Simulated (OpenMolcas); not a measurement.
**A workflow on SiH2 (SMILES [SiH2])**

We compute a single-point energy (HF/pcseg-0), then the energy (FCI/pcseg-0) of SiH2. 

Program for the calculation: OpenMolcas 26.06.

3 further runs of the same task are left out: 3 set aside as unsound or not needed.

### 1 The structure to begin with

The species is SiH2 (3 atoms), meant as a singlet with charge 0. SMILES: `[SiH2]`. The Si1–H2 distance was set to 3.814 Å, away from the relaxed value. At this shape a bond of the SMILES string is far longer than usual.

Bond lengths: Si1–H3 1.525 Å.

### 2 The energy at HF/pcseg-0 (run 1)

File step1.input:

```
* H2Si Hartree-Fock

&GATEWAY
  BasLib = $CurrDir
  BasisSet
  Si.pcseg-0....
  Si1 -2.488457 0.303599 -1.317754 angstrom
  End of Basis
  BasisSet
  H.pcseg-0....
  H2 0.840300 0.578600 0.522500 angstrom
  H3 -2.346357 -1.212201 -1.413054 angstrom
  End of Basis

&SEWARD

&SCF
  PrOrbitals = 1 1
```

The basis set pcseg-0 is read from a file made from the Basis Set Exchange's data (not shown).

Started as:

```
$ export MOLCAS_MEM=1860
$ pymolcas step1.input > step1.log
```

Log (excerpt; [...] marks lines left out):

```text
--- Start Module: gateway ---
[...]
--- Stop Module: gateway /rc=_RC_ALL_IS_WELL_ ---
--- Start Module: seward ---
[...]
      Basis functions           17
--- Stop Module: seward /rc=_RC_ALL_IS_WELL_ ---
--- Start Module: scf ---
[...]
       Convergence after  12 Iterations
[...]
::    Total SCF energy                               -289.4390308399
[...]
      Total spin, S                                     0.0000000000
[...]
      Total electronic charge=   16.000000
      Total            charge=   -0.000000
[...]
      Dipole Moment (debye):
      Origin of the operator (angstrom)=   -2.3718    0.2619   -1.2591
                   X= -5.1367E+00               Y= -1.0876E+00               Z= -2.9152E+00           Total=  6.0056E+00
      Quadrupole Moment (debye*angstrom):
[...]
--- Stop Module: scf /rc=_RC_ALL_IS_WELL_ ---
[...]
```

Wall time 2.1 s (1 thread of Intel Xeon Platinum 8259CL at 2.50GHz (Skylake/Cascade Lake), shared host); peak memory 0.37 GiB.

### 3 A single-point energy at FCI/pcseg-0 (run 2)

File step2.input:

```
* H2Si full CI
&gateway
baslib=$CurrDir
basisset
Si.pcseg-0....
Si1 -2.488457 0.303599 -1.317754 angstrom
End of Basis
basisset
H.pcseg-0....
H2 0.840300 0.578600 0.522500 angstrom
H3 -2.346357 -1.212201 -1.413054 angstrom
End of Basis
&seward
&rasscf
fileorb=$CurrDir/step1.ScfOrb
spin=1
nactel=6 0 0
inactive=5
ras2=12
ciroot=3 3 1
orblisting=Nothing
orbappear=Compact
cionly
```

The basis set pcseg-0 is read from a file made from the Basis Set Exchange's data (not shown).

Started as:

```
$ export MOLCAS_MEM=1860
$ pymolcas step2.input > step2.log
```

Log:

```text
--- Start Module: gateway ---

                                              &GATEWAY

                       available to each process: 1.9 GB of memory, 1 thread

 Basis Set     1 Label: SI.PCSEG-0....
 Basis set is read from library:.
 basistype.tbl is not found

 Basis Set     2 Label: H.PCSEG-0....
 Basis set is read from library:.
 basistype.tbl is not found

++    Symmetry information:
      ---------------------

                    Character Table for C1

                             E
                    a        1  x, y, xy, Rz, z, xz, Ry, yz, Rx, I
--

++    Basis set information:
      ----------------------

      Basis set label: SI.PCSEG-0.........

      Electronic valence basis set:
      ------------------
      Associated Effective Charge  14.000000 au
      Associated Actual Charge     14.000000 au
      Nuclear Model: Point charge

      Shell  nPrim  nBasis  Cartesian Spherical Contaminant
         s       9       4        X
         p       6       3        X

      Basis set label: H.PCSEG-0.........

      Electronic valence basis set:
      ------------------
      Associated Effective Charge   1.000000 au
      Associated Actual Charge      1.000000 au
      Nuclear Model: Point charge

      Shell  nPrim  nBasis  Cartesian Spherical Contaminant
         s       3       2        X
--

++    Molecular structure info:
      -------------------------

                    ************************************************
                    **** Cartesian Coordinates / bohr, angstrom ****
                    ************************************************

     Center  Label                x              y              z                     x              y              z
        1      SI1             -4.702502       0.573719      -2.490194             -2.488457       0.303599      -1.317754
        2      H2               1.587937       1.093396       0.987382              0.840300       0.578600       0.522500
        3      H3              -4.433972      -2.290728      -2.670285             -2.346357      -1.212201      -1.413054

                    ***************************************
                    *    InterNuclear Distances / bohr    *
                    ***************************************

               1 SI1           2 H2            3 H3
    1 SI1      0.000000
    2 H2       7.206471        0.000000
    3 H3       2.882637        7.816278        0.000000

                    *******************************************
                    *    InterNuclear Distances / angstrom    *
                    *******************************************

               1 SI1           2 H2            3 H3
    1 SI1      0.000000
    2 H2       3.813500        0.000000
    3 H3       1.525426        4.136196        0.000000
--

            Nuclear Potential Energy              6.92730057 au

--- Stop Module: gateway /rc=_RC_ALL_IS_WELL_ ---

--- Start Module: seward ---

                                              &SEWARD

                       available to each process: 1.9 GB of memory, 1 thread

               SEWARD will generate:
                  Multipole Moment integrals up to order  2
                  Kinetic Energy integrals
                  Nuclear Attraction integrals (point charge)
                  One-Electron Hamiltonian integrals
                  Velocity integrals
                  Orbital angular momentum around ( -4.4821   0.4949  -2.3794 )
                  Velocity quadrupole around ( -4.4821   0.4949  -2.3794 )
                  Two-Electron Repulsion integrals

                   Integrals are discarded if absolute value <: 1.00E-14
                   Integral cutoff threshold is set to       <: 1.00E-16

            Nuclear Potential Energy              6.92730057 au

      Basis set specifications :
      Symmetry species         a
      Basis functions           17

--- Stop Module: seward /rc=_RC_ALL_IS_WELL_ ---

--- Start Module: rasscf ---

                                              &RASSCF

                       available to each process: 1.9 GB of memory, 1 thread

      Header of the ONEINT file:
      --------------------------

      OrdInt status: non-squared

      Cartesian coordinates in angstrom:
      -----------------------------------------------------
      No.  Label        X            Y            Z
      -----------------------------------------------------
       1   SI1       -2.48845700   0.30359900  -1.31775400
       2   H2         0.84030000   0.57860000   0.52250000
       3   H3        -2.34635700  -1.21220100  -1.41305400
      -----------------------------------------------------
      Nuclear repulsion energy =    6.92730057

++    Wave function specifications:
      -----------------------------

      Number of closed shell electrons          10
      Number of electrons in active shells       6
      Max number of holes in RAS1 space          0
      Max nr of electrons in RAS3 space          0
      Number of inactive orbitals                5
      Number of active orbitals                 12
      Number of secondary orbitals               0
      Spin quantum number                      0.0
      State symmetry                             1
--

++    Orbital specifications:
      -----------------------

      Symmetry species                           1
                                                 a
      Frozen orbitals                            0
      Inactive orbitals                          5
      Active orbitals                           12
      RAS1 orbitals                              0
      RAS2 orbitals                             12
      RAS3 orbitals                              0
      Secondary orbitals                         0
      Deleted orbitals                           0
      Number of basis functions                 17
--

++    CI expansion specifications:
      ----------------------------

      Number of CSFs                         15730
      Number of spin combinations            24310
      Number of determinants                 48400
      Number of root(s) required                 3
      Root chosen for geometry opt.              3
      CI roots used                              1     2     3
      weights                                0.333 0.333 0.333
      highest root included in the CI            3
      max. size of the explicit Hamiltonian    200
--

++    Optimization specifications:
      ----------------------------

      RASSCF algorithm: Conventional
      Maximum number of macro iterations       200
      Maximum number of SX iterations          100
      Threshold for RASSCF energy            1.000E-08
      Threshold for max MO rotation          1.000E-01
      Threshold for max BLB element          1.000E-04
      Level shift parameter                  5.000E-01
      Make Quasi-Newton update
--

      The MO-coefficients are taken from the file:
      step1.ScfOrb
      Title: SCF orbitals

      Total molecular charge    0.00

      ************************************************************************************************************************
      *                                            Wave function control section                                             *
      ************************************************************************************************************************

                                         CASCI only, no orbital optimization will be done.
                                         -------------------------------------------------

          iter iter root      energy       change     param      element    value   shift minimum  type update hh:mm:ss
 Nr of preliminary CI iterations:  13
        1   1    0    0  -289.55581072    0.00E+00   0.00E+00    4  13 1  8.45E-03*  0.00   0.00    SX    NO    0:00:00

      ************************************************************************************************************************
                                                      Wave function printout:
                       occupation of active orbitals, and spin coupling of open shells (u,d: Spin up or down)
      ************************************************************************************************************************

      Note: transformation to natural orbitals
      has been made, which may change the order of the CSFs.

      printout of CI-coefficients larger than  0.05 for root  1
      energy=    -289.596382
      conf/sym  111111111111     Coeff  Weight
             1  222000000000  -0.73649 0.54242
             2  22ud00000000  -0.26751 0.07156
             5  220200000000   0.55908 0.31257
            34  202020000000   0.06597 0.00435
            35  ud2020000000   0.06300 0.00397
            45  200220000000  -0.05014 0.00251
           129  202002000000   0.06964 0.00485
           140  200202000000  -0.05284 0.00279
           179  22u000000d00  -0.05050 0.00255
           194  220u00d00000  -0.05934 0.00352
           198  220u000000d0  -0.05619 0.00316
           199  220u0000000d   0.07204 0.00519

      printout of CI-coefficients larger than  0.05 for root  2
      energy=    -289.593572
      conf/sym  111111111111     Coeff  Weight
            11  22u0d0000000   0.80546 0.64877
            14  220ud0000000  -0.52253 0.27304
            17  202ud0000000   0.05158 0.00266
            20  2uudd0000000  -0.06156 0.00379
            25  20u2d0000000   0.06733 0.00453
            26  udu2d0000000   0.06618 0.00438
            27  02u2d0000000   0.05146 0.00265
           148  20u0d2000000  -0.07653 0.00586
           296  2200u0d00000   0.06564 0.00431
           299  2200u0000d00   0.05111 0.00261
           300  2200u00000d0   0.06511 0.00424
           301  2200u000000d  -0.08455 0.00715

      printout of CI-coefficients larger than  0.05 for root  3
      energy=    -289.477478
      conf/sym  111111111111     Coeff  Weight
            12  2u20d0000000   0.71614 0.51285
            13  u220d0000000  -0.08137 0.00662
            14  220ud0000000  -0.05390 0.00291
            15  2udud0000000   0.27278 0.07441
            16  u2dud0000000   0.05729 0.00328
            20  2uudd0000000   0.14394 0.02072
            21  u2udd0000000  -0.06060 0.00367
            23  2u02d0000000  -0.54194 0.29370
            24  u202d0000000   0.05820 0.00339
            75  ud20ud000000   0.11515 0.01326
            86  ud02ud000000  -0.08909 0.00794
           434  2u0ud0d00000  -0.05270 0.00278
           438  2u0ud00000d0  -0.05172 0.00267
           439  2u0ud000000d   0.06585 0.00434

      Natural orbitals and occupation numbers for root  1
      sym 1:   1.968995   1.938900   1.250264   0.747803   0.041617   0.035156   0.007051   0.004402   0.000300   0.003594
               0.001863   0.000055

      Natural orbitals and occupation numbers for root  2
      sym 1:   1.969163   1.939385   1.000046   0.041569   0.997672   0.035112   0.006930   0.004365   0.003596   0.000299
               0.001860   0.000004

      Natural orbitals and occupation numbers for root  3
      sym 1:   1.939266   1.008493   1.242447   0.754494   0.996852   0.042020   0.005269   0.002704   0.004134   0.003451
               0.000812   0.000057

      ************************************************************************************************************************
      *                                                    Final results                                                     *
      ************************************************************************************************************************

++    Final optimization conditions:
      ------------------------------

      Average CI energy                            -289.55581072
      RASSCF energy for state  3                   -289.47747751
      Super-CI energy                                 0.00000000
      RASSCF energy change                            0.00000000
      Max change in MO coefficients               0.000E+00
      Max non-diagonal density matrix element     0.000E+00
      Maximum BLB matrix element                  8.455E-03
      (orbital pair   4,  13 in symmetry   1)
      Norm of electronic gradient            3.236E-02
--

      Final state energy(ies):
      ------------------------

::    RASSCF root number  1 Total energy:   -289.59638224
::    RASSCF root number  2 Total energy:   -289.59357241
::    RASSCF root number  3 Total energy:   -289.47747751
      Von Neumann Entropy (Root   1) =  1.31492

      Mulliken population analysis for root number:  1
      -----------------------------------------------

++    Molecular charges:
      ------------------

      Mulliken charges per centre
      ---------------------------

                SI1     H2      H3
      Total   13.7930  1.0168  1.1902

      N-E      0.2070 -0.0168 -0.1902

      Total electronic charge=   16.000000

      Total            charge=   -0.000000
--

      Expectation values of various properties for root number:  1
      -----------------------------------------------------------

++    Molecular properties:
      ---------------------

      Charge (e):
                      =   -0.0000
      Dipole Moment (debye):
      Origin of the operator (angstrom)=   -2.3718    0.2619   -1.2591
                   X= -2.3510E-01               Y= -3.9038E-01               Z= -1.7220E-01           Total=  4.8716E-01
      Quadrupole Moment (debye*angstrom):
      Origin of the operator (angstrom)=   -2.3718    0.2619   -1.2591
                  XX= -1.7284E+01              XY=  3.6194E-01              XZ= -2.0963E+00              YY= -1.9199E+01
                  YZ= -4.6885E-01              ZZ= -1.4544E+01
      In traceless form (debye*angstrom)
                  XX= -4.1325E-01              XY=  5.4292E-01              XZ= -3.1444E+00              YY= -3.2846E+00
                  YZ= -7.0328E-01              ZZ=  3.6979E+00
--

      Von Neumann Entropy (Root   2) =  1.35947

      Mulliken population analysis for root number:  2
      -----------------------------------------------

++    Molecular charges:
      ------------------

      Mulliken charges per centre
      ---------------------------

                SI1     H2      H3
      Total   13.8082  0.9989  1.1929

      N-E      0.1918  0.0011 -0.1929

      Total electronic charge=   16.000000

      Total            charge=   -0.000000
--

      Expectation values of various properties for root number:  2
      -----------------------------------------------------------

++    Molecular properties:
      ---------------------

      Charge (e):
                      =   -0.0000
      Dipole Moment (debye):
      Origin of the operator (angstrom)=   -2.3718    0.2619   -1.2591
                   X=  5.7721E-02               Y= -3.5786E-01               Z= -9.3634E-03           Total=  3.6261E-01
      Quadrupole Moment (debye*angstrom):
      Origin of the operator (angstrom)=   -2.3718    0.2619   -1.2591
                  XX= -1.4336E+01              XY=  3.9914E-01              XZ=  1.8550E+00              YY= -1.9256E+01
                  YZ=  3.5841E-02              ZZ= -1.6653E+01
      In traceless form (debye*angstrom)
                  XX=  3.6192E+00              XY=  5.9872E-01              XZ=  2.7824E+00              YY= -3.7619E+00
                  YZ=  5.3761E-02              ZZ=  1.4266E-01
--

      Von Neumann Entropy (Root   3) =  2.19098

      Mulliken population analysis for root number:  3
      -----------------------------------------------

++    Molecular charges:
      ------------------

      Mulliken charges per centre
      ---------------------------

                SI1     H2      H3
      Total   14.0718  1.0163  0.9120

      N-E     -0.0718 -0.0163  0.0880

      Total electronic charge=   16.000000

      Total            charge=   -0.000000
--

      Expectation values of various properties for root number:  3
      -----------------------------------------------------------

++    Molecular properties:
      ---------------------

      Charge (e):
                      =   -0.0000
      Dipole Moment (debye):
      Origin of the operator (angstrom)=   -2.3718    0.2619   -1.2591
                   X= -1.8325E-01               Y= -9.4902E-01               Z= -2.0760E-01           Total=  9.8859E-01
      Quadrupole Moment (debye*angstrom):
      Origin of the operator (angstrom)=   -2.3718    0.2619   -1.2591
                  XX= -1.8293E+01              XY= -2.7718E-01              XZ= -2.8992E-01              YY= -1.4141E+01
                  YZ=  2.6778E-01              ZZ= -1.7945E+01
      In traceless form (debye*angstrom)
                  XX= -2.2500E+00              XY= -4.1577E-01              XZ= -4.3487E-01              YY=  3.9775E+00
                  YZ=  4.0168E-01              ZZ= -1.7275E+00
--

      Average orbitals are written to the RASORB file
      Natural orbitals for root   1 are written to the RASORB.1 file
      Natural orbitals for root   2 are written to the RASORB.2 file
      Natural orbitals for root   3 are written to the RASORB.3 file
      Spin density orbitals for root   1 are written to the SPDORB.1 file
      Spin density orbitals for root   2 are written to the SPDORB.2 file
      Spin density orbitals for root   3 are written to the SPDORB.3 file

--- Stop Module: rasscf /rc=_RC_ALL_IS_WELL_ ---
           step2.SpdOrb.1 step2.SpdOrb.2 step2.SpdOrb.3 xmldump
--- Module rasscf spent 1 second ---

.##################.
.# Happy landing! #.
.##################.

    Timing: Wall=3.06 User=2.56 System=0.44
```

It took 3.6 s on 1 thread of Intel Xeon Platinum 8259CL at 2.50GHz (Skylake/Cascade Lake), shared host; peak memory 0.37 GiB.

The roots found:

| excited state | energy (eV) |
| --- | --- |
| 1 | 0.076 |
| 2 | 3.236 |

### 4 What came out

| quantity | value |
| --- | --- |
| run 1, HF/pcseg-0: total energy | -289.43903 Eh |
| run 1, HF/pcseg-0: dipole moment | 6.01 D |
| run 1, HF/pcseg-0: HOMO energy | -6.58 eV |
| run 1, HF/pcseg-0: LUMO energy | -1.47 eV |
| run 1, HF/pcseg-0: HOMO–LUMO gap | 5.11 eV |
| run 2, FCI/pcseg-0: total energy | -289.59638 Eh |
| run 2, FCI/pcseg-0: dipole moment (CI density) | 0.49 D |
| run 2, FCI/pcseg-0: lowest excitation energy within this active space | 0.08 eV |

**Reading.** One bond (run 1, HF/pcseg-0) is far stretched, which a spin-restricted single reference describes badly; a broken-symmetry solution may lie lower. Mulliken charges (run 1, HF/pcseg-0) run from -0.33 on H2 to +0.52 on Si1. Mulliken charges (run 2, FCI/pcseg-0) run from -0.19 on H3 to +0.21 on Si1; they depend strongly on the basis.
